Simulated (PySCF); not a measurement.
CHF₃O.
Cartesian coordinates in Å at the PBE0-D3(BJ)/def2-SVP level; atoms count from 1:
```xyz
6
CHF3O angstrom
O      0.2303    1.0543   -0.1077
C      0.0846   -0.2752   -0.1117
F      0.3427   -0.8150    1.0847
F     -1.1587   -0.6449   -0.4362
F      0.9203   -0.7871   -0.9924
H     -0.3911    1.4370    0.5244
```

The calculation used core-valence-separated Tamm–Dancoff BHandHLYP/aug-pcX-1 (pcseg-1 on H) in PySCF, non-relativistic, gas phase, PBE0-D3(BJ)/def2-SVP geometry. Absolute energies from this functional tend to lie a few eV below measured edges; no shift was applied.

The lowest roots of each edge with f over 0.003 (five at most, numbered afresh; weaker and dark ones are left out), with transition dipoles (au) in the frame of the coordinates:

```
root  edge  E (eV)       μx       μy       μz
   1     C  293.88   0.0805   0.0063  -0.0815
   2     C  293.99  -0.0902   0.0092  -0.0888
   3     C  294.48  -0.0296   0.0023   0.0298
   4     C  295.09   0.0039  -0.1023  -0.0143
   5     C  296.15   0.0002   0.0416   0.0042
   6     O  533.22   0.0276  -0.0180  -0.0291
   7     O  536.32   0.0174  -0.0096  -0.0182
   8     O  536.59   0.0198  -0.0021   0.0201
   9     O  536.87   0.0062   0.0354  -0.0024
  10     O  537.38   0.0037   0.0377   0.0004
  11     F  687.37   0.0211   0.0053   0.0141
  12     F  687.38  -0.0002   0.0153  -0.0148
  13     F  687.52  -0.0206   0.0158   0.0220
  14     F  687.99   0.0426   0.0006   0.0276
  15     F  688.00   0.0142   0.0149  -0.0347
```

Task: What are the oscillator strengths?

Result: f = (2/3) ΔE |μ|², with ΔE in hartree (27.2114 eV):

| root | ΔE (Eh) | \|μ\|² (au) | f | core hole on |
| --- | --- | --- | --- | --- |
| 1 | 10.7997 | 0.013175 | 0.095 | C2 |
| 2 | 10.8038 | 0.016115 | 0.116 | C2 |
| 3 | 10.8219 | 0.001770 | 0.013 | C2 |
| 4 | 10.8443 | 0.010686 | 0.077 | C2 |
| 5 | 10.8834 | 0.001749 | 0.013 | C2 |
| 6 | 19.5954 | 0.001936 | 0.025 | O1 |
| 7 | 19.7094 | 0.000726 | 0.010 | O1 |
| 8 | 19.7195 | 0.000800 | 0.011 | O1 |
| 9 | 19.7295 | 0.001300 | 0.017 | O1 |
| 10 | 19.7484 | 0.001436 | 0.019 | O1 |
| 11 | 25.2605 | 0.000673 | 0.011 | F3/F4 |
| 12 | 25.2606 | 0.000452 | 0.008 | F3/F4 |
| 13 | 25.2659 | 0.001159 | 0.019 | F5 |
| 14 | 25.2832 | 0.002576 | 0.043 | F3/F4 |
| 15 | 25.2834 | 0.001629 | 0.027 | F3/F4 |

Task: Molecules are fixed in this frame and the field points along (0, 1, 1)/√2. What effective strengths 3 f cos²θ do the roots have (θ between field and μ)?

Result: root 1 (C2): 0.061, root 2 (C2): 0.069, root 3 (C2): 0.011, root 4 (C2): 0.148, root 5 (C2): 0.023, root 6 (O1): 0.044, root 7 (O1): 0.015, root 8 (O1): 0.006, root 9 (O1): 0.022, root 10 (O1): 0.029, root 11 (F3/F4): 0.009, root 12 (F3/F4): 0.000, root 13 (F5): 0.036, root 14 (F3/F4): 0.020, root 15 (F3/F4): 0.010. Root 4 is the strongest. Averaged over all orientations cos²θ is 1/3, which gives f back. For degenerate partners only the sum has meaning, as the program may mix them freely.

The run took about 10 s of CPU time (one thread, shared machine).
